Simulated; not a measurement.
Input (B2PLYP/def2-TZVPD):

Input:
```yaml
crystal:
  periodic: [false, false, false]
  atoms:
    - {symbol: Si, position_ang: [-0.00000000, -0.00000000, -0.55023231]}
    - {symbol: O, position_ang: [0.00000000, 0.00000000, 0.96290654]}
basis:
  gaussian:
    orbitals: def2-TZVPD
hamiltonian:
  xc: {name: B2PLYP}
magnetization: {spin_polarized: false}
correlation: {electrons: outside_noble_gas}
```

End of the output:

```
integrals: 0.03 GiB planned
511 factors; integrals over basis functions are off by at most 1.4e-3 eV
mean field: 0.18 GiB planned
mean field evaluation 1: about -9911.1823 eV, gradient 6.1e1 eV
mean field evaluation 2: about -9911.1854 eV, gradient 6.1e1 eV
mean field evaluation 4: about -9918.2273 eV, gradient 7.5e0 eV
mean field evaluation 8: about -9918.4050 eV, gradient 9.3e-2 eV
mean field evaluation 16: about -9918.4050 eV, gradient 1.8e-6 eV
mean field -9918.40499645 eV, -364.4946606830 hartree, gradient 1.8e-6 eV, S^2 0.000000; 0 other end points of the search recorded, 0 dependent functions left out
6 core orbitals not correlated
reference -9918.40511178 eV, -364.4946649216 hartree; 5, 5 occupied and 72, 72 virtual orbitals, 511 factors
second order -11.54586396 eV of doubles, -0.00000000 eV of singles
Total energy: -9921.52249505 eV, -364.6092266437 hartree
```
